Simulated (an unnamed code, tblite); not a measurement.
Spin states of C₄⁻ (the lowest doublet isomer of a short search), each relaxed with PBE-D4/def2-TZVPD in the unnamed code. Electronic energies in the gas phase.

The xTB rows come from tblite. Correlated methods freeze 4 core orbitals. HOMO above LUMO, or a gap near zero within one spin, warns that the state may not be the lowest or that an electron is smeared out. The structure comes from a short search, and lower isomers may exist.

Doublet geometry (D∞h within 0.1 Å):

Cartesian coordinates in Å:
```
C 0.4330 -0.5103 -0.0112
C -1.2639 1.4897 0.0325
C 1.2639 -1.4898 -0.0325
C -0.4329 0.5103 0.0112
```

Quartet geometry:

```xyz
4

C     0.1372   -0.5158   -0.3522
C    -0.3435    1.5555    1.2313
C     0.3435   -1.5555   -1.2313
C    -0.1372    0.5158    0.3522
```

⟨S²⟩: doublet 0.77 at PBE0-D4/def2-TZVPD (pure 0.75), quartet 3.79 at PBE0-D4/def2-TZVPD (pure 3.75).

Run but left out: HF/STO-3G, MP2/def2-TZVPD, MP2/def2-TZVPPD (doublet: ⟨S²⟩ 1.03 to 1.23, where a pure state has 0.75); HF/def2-TZVPD, HF/def2-TZVPPD (doublet: a determinant that CCSD turns far, T1 0.047).

Only these spin states were relaxed.

| level | quartet − doublet (kJ/mol) | lowest of these | remarks |
| --- | --- | --- | --- |
| GFN2-xTB | 323.9 | doublet | – |
| PBE-D4/def2-TZVPD | 274.3 | doublet | HOMO above zero (quartet), gap within one spin near zero (quartet) |
| BLYP-D4/def2-TZVPD | 279.3 | doublet | HOMO above zero (quartet) |
| B97M-V/def2-TZVPD | 275.0 | doublet | HOMO above zero (quartet) |
| PBE0-D4/def2-TZVPD | 267.9 | doublet | HOMO above zero (quartet) |
| CAM-B3LYP-D4/def2-TZVPD | 278.8 | doublet | – |
| RPA@PBE/def2-TZVPD | 278.7 | doublet | – |
| CCSD/def2-TZVPPD | 275.3 | doublet | large T1 (0.047) (doublet), spin-contaminated (⟨S²⟩ 1.03) (doublet), spin-contaminated (⟨S²⟩ 3.91) (quartet) |

Change of the quartet − doublet gap on mixing in exact exchange, in kJ/mol: PBE to PBE0 (25 % exact exchange) -6.4.

The xTB methods have no term that favours high spin, so they put low spin too low.

Run times (inputs of 4 atoms), wall time on Arm Neoverse V1: BLYP-D4/def2-TZVPD single point in the unnamed code (2 runs), 4.3 to 4.6 s each on 4 threads; PBE-D4/def2-TZVPD relaxation in the unnamed code (2 runs), 4.4 to 11 s each on 4 threads; CCSD(T)/def2-TZVPPD single point in the unnamed code (2 runs), 11 to 32 s each on 4 threads. The times give a sense of scale, and aren't a controlled comparison. The hosts were shared with other jobs. The unnamed code was a development build.
